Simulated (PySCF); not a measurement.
PySCF input:

```python
from pyscf import gto, scf, dft

mol = gto.M(
    atom='''
    C     0.00459725   -0.00249754    0.33487939
    C     0.02158522   -0.01172655    1.57233990
    C    -0.01550427    0.00842296   -1.12938267
    H    -0.01786863    1.02668686   -1.54815061
    H     0.85593006   -0.49887077   -1.57152384
    H    -0.90213069   -0.49300933   -1.54734531
    ''',
    basis='def2-tzvpd',
    charge=-1,
    spin=0,
    verbose=4,
)

mf = dft.RKS(mol, xc='m062x').density_fit(auxbasis='def2-universal-jkfit')
mf.grids.level = 4
mf.conv_tol = 1e-9
mf.max_cycle = 100
mf.max_memory = 1500
mf.kernel()
if not mf.converged:
    mf = mf.newton()
    mf.kernel(mf.make_rdm1())
mf.analyze()
```

Question: Predict the final energy.

Answer: -116.02286 Eh (M06-2X/def2-TZVPD).

It need not be the lowest isomer of its formula. Whether it binds its extra electron was not tested at this geometry.
